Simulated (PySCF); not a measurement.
Match the calculated data to a structure.

All candidates are C4H6FN.

| technique | computed result |
| --- | --- |
| Dipole | 2.86 D [PBE0/def2-SVPD] |
| 1H NMR | chemical shifts (computed TMS as zero) by class: 8.59 (1 H), 7.13 (1 H), 5.64 (1 H), 3.59 (3 H) ppm [GIAO PBE0/pcSseg-1] |
| Rotational structure | rotational constants A, B, C: 13.154, 1.682, 1.506 GHz [GFN2-xTB] |
| 13C NMR | chemical shifts (computed TMS as zero) by class: 166.3 (1 C), 158.2 (1 C), 107.1 (1 C), 38.9 (1 C) ppm [GIAO PBE0/pcSseg-1] |
| UV, first state | lowest singlet excitation: 3.91 eV (317 nm, f = 0.001) [TDDFT PBE0/def2-SVPD] |
| NMR, other nuclei | isotropic shieldings of nuclei other than C and H, by class: -117 (1 N), 287 (1 F) ppm [GIAO PBE0/pcSseg-1] |
| UV, strongest line | among the 6 lowest singlet transitions: S2 at 5.82 eV (213 nm, f = 0.519) [TDDFT PBE0/def2-SVPD] |

The electronic properties come from PySCF, for the isolated species, density fitting. Levels stand in brackets. One conformer (not necessarily the lowest) at the GFN2-xTB geometry, without solvent, vibrations or thermal averaging. Each NMR value is the plain mean over a class of atoms that symmetry, rotation or inversion makes alike.

Problem. Which candidate is it?
A. `F[C@@H]1C=NCC1`
B. `NCC#CCF`
C. `C/N=C\C=C/F`
D. `N=C1CC(F)C1`

Solution. C. It is `C/N=C\C=C/F`. Numbering: `[CH3:1]/[N:2]=[CH:3]\[CH:4]=[CH:5]/[F:6]`. Its formula, C4H6FN, gives 2 degrees of unsaturation: 0 rings and 2 π bonds in the structure found. 4 carbons fall into 4 classes; from least to most shielded: vinylic C–F carbon [C5] (166.3 ppm), imine carbon [C3] (158.2 ppm), alkene CH carbon [C4] (107.1 ppm), N-methyl carbon [C1] (38.9 ppm). Hydrogen classes from least to most shielded: 1 H on an imine carbon, C3 (8.59 ppm), 1 H on a vinylic C–F carbon, C5 (7.13 ppm), 1 H on an alkene CH carbon, C4 (5.64 ppm), 3 H on an N-methyl carbon, C1 (3.59 ppm, a mean of values up to 1.3 ppm apart in this geometry). The other shieldings belong to: -117 ppm, imine nitrogen [N2]; 287 ppm, vinyl fluorine [F6]. S1 is mainly HOMO→LUMO (weight 0.98); the largest Löwdin shares of the orbital it empties are 0.59 on the imine nitrogen, 0.12 on the N-methyl carbon, 0.11 on the imine carbon and 0.05 on the alkene CH carbon, of the orbital it fills 0.27 on the vinylic C–F carbon, 0.23 on the imine nitrogen, 0.16 on the imine carbon and 0.15 on the alkene CH carbon. By its constants the optimised geometry is an asymmetric top.

The others, at the same levels:
- `N=C1CC(F)C1` fails: its computed 13C shifts are 175.7 (1 C), 82.5 (1 C), 49.7 (1 C), 49.4 (1 C) ppm, 1H shifts are 10.80 (1 H), 5.24 (1 H), 3.37 (1 H), 3.23 (1 H), 3.12 (1 H), 2.95 (1 H) ppm and rotational constant A is 9.819 GHz (against 13.154 GHz).
- `NCC#CCF` fails: its computed 13C shifts are 99.0 (1 C), 83.9 (1 C), 74.2 (1 C), 35.7 (1 C) ppm, 1H shifts are 5.38 (2 H), 3.62 (2 H), 0.90 (2 H) ppm and rotational constant A is 10.251 GHz (against 13.154 GHz).
- `F[C@@H]1C=NCC1` fails: its computed 13C shifts are 169.5 (1 C), 102.4 (1 C), 64.9 (1 C), 32.5 (1 C) ppm, 1H shifts are 7.70 (1 H), 5.77 (1 H), 4.53 (1 H), 4.13 (1 H), 2.32 (1 H), 1.93 (1 H) ppm and rotational constant A is 7.103 GHz (against 13.154 GHz).

Each candidate is one conformer, not necessarily the lowest. The conformers computed, where there is a choice (atom-mapped SMILES and torsion angles):
- `[CH3:1]/[N:2]=[CH:3]\[CH:4]=[CH:5]/[F:6]`: N2–C3–C4–C5 180°
- `[NH2:1][CH2:2][C:3]#[C:4][CH2:5][F:6]`: H–N1–C2–C3 -59°, H–N1–C2–C3 59°

The conformers of `F[C@@H]1C=NCC1` aren't listed.

Run times: 6 timed runs behind this (inputs of 12 atoms) took 8.7 to 45 s of wall time each (median 16 s), on one thread (processor not recorded). Of these: PBE0/pcSseg-1 NMR shielding (4 runs), 8.7 to 36 s each; TDDFT PBE0/def2-SVPD, 45 s. This isn't a like-for-like benchmark.
